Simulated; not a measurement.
Calculated with an electronic-structure code (gas phase, PBE0-D4/def2-TZVP geometries, no zero-point term in ΔE). CCSD(T)/CBS is the MP2 limit (def2-TZVPP, def2-QZVPP) plus CCSD(T) − MP2 in def2-TZVPP, frozen cores. This one scheme is used for every species. Functionals use def2-TZVPP. B3LYP here is the variant with VWN-RPA as its local correlation; programs differ in this. HSE06 is defined as in plane-wave codes. Each species was taken in one conformer, which may not be the lowest.

Reaction (substitution at a C–O bond): `CC(Cl)OCF` + NH₃ → `NCF` + `CC(O)Cl`

```csv
level,ΔE (kJ/mol),difference from CCSD(T)/CBS
LDA (SPW92),-9.2,-6.2
PBE-D4,-9.9,-6.9
BLYP-D4,-6.7,-3.7
r2SCAN-D4,-6.0,-3.0
B97M-V,-2.8,0.2
PBE0-D4,-9.0,-6.0
B3LYP-D4,-6.4,-3.4
r2SCANh-D4,-6.2,-3.2
r2SCAN0-D4,-6.4,-3.4
HSE06-D4,-9.1,-6.1
BHLYP-D4,-4.8,-1.8
CAM-B3LYP-D4,-5.7,-2.7
ωB97X-V,-4.9,-1.9
ωB97M-V,-5.3,-2.3
B2PLYP,-7.4,-4.4
PBE-QIDH,-7.4,-4.4
PBE,-13.2,-10.2
revPBE,-15.5,-12.5
BLYP,-12.9,-9.9
r2SCAN,-7.2,-4.2
PBE0,-12.1,-9.1
B3LYP,-11.4,-8.4
r2SCANh,-7.5,-4.5
r2SCAN0,-7.8,-4.8
HSE06,-12.1,-9.1
BHLYP,-9.0,-6.0
CAM-B3LYP,-8.9,-5.9
LC-ωPBE,-11.2,-8.2
MP2/def2-SVP,-4.4,-1.4
CCSD/def2-SVP,-3.8,-0.8
CCSD(T)/def2-SVP,-2.4,0.6
HF/def2-TZVPP,-7.2,-4.2
MP2/def2-TZVPP,-3.0,0.0
SCS-MP2/def2-TZVPP,-3.3,-0.3
CCSD/def2-TZVPP,-3.5,-0.5
HF/def2-QZVPP,-6.9,-3.9
SCS-MP2/def2-QZVPP,-3.9,-0.9
HF/CBS(def2),-6.9,-3.9
MP2/CBS(def2),-4.0,-1.0
CCSD/CBS(def2),-4.4,-1.4
CCSD(T)/CBS,-3.0,0
```

Largest T1 diagnostic among the species: 0.011.

Leaving LDA and LC-ωPBE aside and taking each functional with its dispersion term where it has one, the values spread over 7.0 kJ/mol, from PBE-D4 to B97M-V. LDA lies +4.0 kJ/mol from PBE without D4. In def2-TZVPP, CCSD(T) changes the Hartree–Fock value by +5.1 kJ/mol (the triples alone add +1.4 kJ/mol) and MP2 changes it by +4.1 kJ/mol. From BLYP to BHLYP (50 % exact exchange), in def2-TZVPP and without D4, ΔE moves by +3.9 kJ/mol.

CCSD(T)/CBS has its own doubt, a few kJ/mol and more with outer-core shells, so smaller differences from it don't rank the levels.

Wall-clock times of runs on species here (4 to 12 atoms): BLYP-D4/def2-TZVPP single point (4 runs), 0.46 to 3.8 s each on 2 to 4 threads; BHLYP-D4/def2-TZVPP single point (4 runs), 0.97 to 5.5 s each on 2 to 4 threads; r2SCAN-D4/def2-TZVPP single point (4 runs), 1.4 to 9.5 s each on 2 to 4 threads; wB97X-V/def2-TZVPP single point (4 runs), 1.9 to 15 s each on 2 to 4 threads; CCSD(T)/def2-QZVPP single point, 10 s on 2 threads; PBE0-D4/def2-TZVP vibrational analysis (4 runs), 7.5 s to 3.3 min each on 2 to 4 threads. They ran on various AMD EPYC, Arm Neoverse and Intel Xeon processors. The hosts were shared, and the program was a development build.
